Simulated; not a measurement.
Debugging a ranking of conformers of C₅H₉N, SMILES C=CC/C=N/C (the Python package of the program (0.2.0)).

The script, `c5h9n.py`:
```python
"""Conformer energies of C5H9N."""

import dft as az
from rdkit import Chem
from rdkit.Chem import AllChem

rd = Chem.AddHs(Chem.MolFromSmiles("C=CC/C=N/C"))
ids = list(AllChem.EmbedMultipleConfs(rd, numConfs=20, randomSeed=543, pruneRmsThresh=0.4))
field = [energy for _, energy in AllChem.MMFFOptimizeMoleculeConfs(rd)]
distinct = {round(e, 2): i for i, e in zip(ids, field)}
chosen = sorted(distinct.items())[:3]
found = []
for force_field, index in chosen:
    system = az.Crystal.molecule()
    for atom, xyz in zip(rd.GetAtoms(), rd.GetConformer(index).GetPositions()):
        system = system.atom(atom.GetSymbol(), xyz.round(5).tolist())
    job = (
        system.calculation()
        .basis(gaussian="cc-pDZ")
        .functional("pbe0")
    )
    found.append(job.run(threads=1, backend="cpu").report["free_energy_ev"])
print("conformer   MMFF (kcal/mol)   this level (kJ/mol)")
for (force_field, index), e in zip(chosen, found):
    print(f"{index:9d} {force_field - chosen[0][0]:17.2f} {96.485332 * (e - min(found)):17.3f}")
```

```console
$ python c5h9n.py
Traceback (most recent call last):
  File "c5h9n.py", line 22, in <module>
    found.append(job.run(threads=1, backend="cpu").report["free_energy_ev"])
                 ~~~~~~~^^^^^^^^^^^^^^^^^^^^^^^^^^
  ...
dft.GaussianBasisError: pseudopotentials/gaussian/cc-pdz.bse can't be read: No such file or directory (os error 2)
$ echo $?
1
```
(Library frames cut from the traceback.)

What is wrong, and how is it mended?

The fault: the library has no basis set of that name. The change:

```diff
--- before
+++ after
@@ -18,3 +18,3 @@
         system.calculation()
-        .basis(gaussian="cc-pDZ")
+        .basis(gaussian="cc-pVDZ")
         .functional("pbe0")
```

After the fix:

`python c5h9n.py` gives:
```text
conformer   MMFF (kcal/mol)   this level (kJ/mol)
        5              0.00             0.000
        6              1.06             1.896
        4              2.03             1.945
```

The conformers keep their force-field geometries. Run time: 12 s on 1 thread of Arm Neoverse V2, with other jobs on the host, peak memory 0.38 GiB.
